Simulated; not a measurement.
## Ligand exchange: C5H10O + NH3 → C4H9NO + CH4

Species: C5H10O (2-pentanone) `CCCC(C)=O`, singlet; NH3 (ammonia) `N`, singlet; C4H9NO (butyramide) `CCCC(N)=O`, singlet; CH4 (methane) `C`, singlet. The partners trade CH3 for NH2: C–CH3 and H–NH2 bonds give way to C–NH2 and H–CH3.

Shapes, held fixed at every level: PBE0-D4/def2-TZVP. Flexible molecules stand in one conformer, not always the lowest. Programs: an electronic-structure code. Electronic energies: no zero-point or thermal term.

Problem. Estimate ΔE of this reaction.

Solution. The highest level, CCSD(T)/CBS estimate, gives ΔE = -48.7 kJ/mol; the levels span -65.3 to -48.7. The column of differences is taken from that level and isn't an error. No measured value is set beside it here. The CBS estimate extrapolates MP2 from def2-TZVPP and def2-QZVPP and adds CCSD(T) − MP2 in the triple-zeta set, cores frozen.

```
               level                    kind  ΔE (kJ/mol)  less CCSD(T)/CBS estimate
       HF/def2-TZVPP            Hartree–Fock        -62.2                      -13.5
r2SCAN-D4/def2-TZVPP                meta-GGA        -65.3                      -16.6
 B3LYP-D4/def2-TZVPP           global hybrid        -60.8                      -12.1
  wB97X-V/def2-TZVPP  range-separated hybrid        -58.2                       -9.5
   B2PLYP/def2-TZVPP           double hybrid        -60.7                      -12.0
  CCSD(T)/def2-TZVPP   coupled cluster or CI        -50.3                       -1.6
CCSD(T)/CBS estimate   coupled cluster or CI        -48.7                        0.0
```

Time and hardware: 23 of the runs behind this (inputs of 4 to 16 atoms) needed 0.4 s to 2 min of wall time each (median 2.8 s), on 2 threads of AMD EPYC 7R13 (where recorded), plus one NVIDIA H100 GPU for 11 of the runs. Some hosts and some GPUs were shared, and the program was a development build.
